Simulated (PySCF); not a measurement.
Isomers C5H8:

A. 1-pentyne (C#CCCC)
B. `C=C1C[C@@H]1C`
C. SMILES C=CCC=C
D. spiropentane (C1CC12CC2)

Spectrum 1. 1H NMR (300 MHz, computed): δ 5.98 (ddt, J = 17.6, 11.2, 8.0 Hz, 2H), 5.42 (dt, J = 17.6, 1.6 Hz, 2H), 5.28 (dt, J = 11.2, 1.2 Hz, 2H), 2.91 (t of quint, J = 8.0, 1.4 Hz, 2H). 13C{1H} NMR (computed): δ 146.9 (CH), 122.0 (CH2), 47.2 (CH2).

Spectrum 2. 1H NMR (300 MHz, computed): δ 2.14 (td, J = 7.6, 3.7 Hz, 2H), 1.66 (sext, J = 7.7 Hz, 2H), 1.34 (t, J = 3.7 Hz, 1H), 1.00 (t, J = 7.8 Hz, 3H). 13C{1H} NMR (computed): δ 89.2 (C), 74.2 (CH), 28.6 (CH2), 23.6 (CH2), 17.1 (CH3).

Spectrum 3. 1H NMR (300 MHz, computed): δ 5.85 (td, J = 3.1, 2.1 Hz, 1H), 5.78 (q, J = 2.5 Hz, 1H), 1.43 (m, 1H), 1.21 (m, 1H), 1.18 (d, J = 6.6 Hz, 3H), 0.62 (m, 1H). 13C{1H} NMR (computed): δ 146.2 (C), 109.3 (CH2), 20.6 (CH3), 14.0 (CH), 12.1 (CH2).

Spectrum 4. 1H NMR (300 MHz, computed): δ 0.82 (s, 8H). 13C{1H} NMR (computed): δ 10.1 (C), 9.7 (CH2).

No solvent model, single conformer, non-relativistic Hamiltonian, equivalent nuclei averaged. Spin–spin couplings from B3LYP/pcJ-1 (spin–dipole term left out of most H,H and C,H couplings); GIAO PBE0/pcSseg-1 shieldings; GFN2-xTB structure; PySCF.

Referencing at the same level of theory: 1H (σ = 31.72 ppm) and 13C (σ = 186.93 ppm) against TMS. Multiplet labels drop J under 1 Hz and among equivalent protons, and merge close values. Unscaled 3J(H,H) run several per cent high. Shifts are as computed. Against solution values, carbons near 30 ppm lie about +3 ppm off and those near 130 ppm about +5 ppm. Of 1211 compounds with measured shifts, 218 miss one by over three times the rms of a fit or turn the order of signals round; such compounds aren't used in these exercises. Across acyclic CH2–CH2 and CH–CH2 bonds, 3J(H,H) assumes equally populated rotamers.

Which spectrum belongs to which compound?

Results:

1–C, 2–A, 3–B, 4–D.

- Spectrum 1 (C): 3 13C signals; δC 146.9 is an alkene CH; δC 122.0 is a terminal =CH2 carbon.
- Spectrum 2 (A): 5 13C signals; δC 89.2 is an alkyne carbon; δC 74.2 is a terminal alkyne carbon.
- Spectrum 3 (B): 5 13C signals; δC 146.2 is a fully substituted alkene carbon; δC 109.3 is a terminal =CH2 carbon.
- Spectrum 4 (D): 2 13C signals; δC 10.1 is a three-membered-ring carbon; δC 9.7 is a three-membered-ring carbon.

Wall times with 13 atoms in the input: PBE0/pcSseg-1 NMR shielding (3 runs), 8.8 to 12 s each; B3LYP/pcJ-1 indirect spin-spin coupling (4 runs), 20 to 49 s each. They ran on one thread (processor not recorded). This isn't a like-for-like benchmark.
